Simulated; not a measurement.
Born–Oppenheimer molecular dynamics of C2H4NO (8 atoms, charge -1, multiplicity 1). It starts from a relaxed structure.

Method: RKS PBE-D4/def2-SVP.

```yaml
ensemble: NVT, Nosé–Hoover chain
time_step: 0.5 fs
steps_asked: 150
set_temperature: 200 K
thermostat: time constant 300 fs, chain length 1
seed: 177166
```

First frame:

```xyz
8
Properties=species:S:1:pos:R:3
C -0.037 0.931 -0.238
C 0.392 -0.481 0.199
N 1.489 -0.940 0.535
O -0.895 -1.277 0.134
H -0.486 0.935 -1.261
H -0.821 1.357 0.434
H 0.847 1.599 -0.230
H -0.490 -2.123 0.426
```

(1) How far do the bonds stretch over the last three quarters of this one trajectory? (Pairs bonded in most of those frames.)

Results:

(1) 
```csv
bond,mean (Å),spread (Å),shortest,longest
C1–C2,1.545,0.027,1.50,1.58
C1–H5,1.118,0.019,1.09,1.15
C1–H6,1.117,0.007,1.11,1.13
C1–H7,1.110,0.007,1.10,1.12
C2–N3,1.235,0.007,1.22,1.25
C2–O4,1.524,0.049,1.43,1.57
O4–H8,0.982,0.004,0.98,0.99
```

Mean temperature of the second half: 94 K. The conserved energy stayed within 0.059 meV per atom of its start (net change 0.037 meV per atom), so the integration is sound. The mean temperature of the second half is 53 % below the set value. A run of 0.075 ps of so small a system gives no equilibrium averages. Limits of this set-up: an anion without diffuse functions, the dipole of an ion depends on the origin.

Run time: 99 s on 1 thread of Intel(R) Xeon(R) Platinum 8559C (Emerald Rapids) (shared host), peak memory 0.24 GiB.
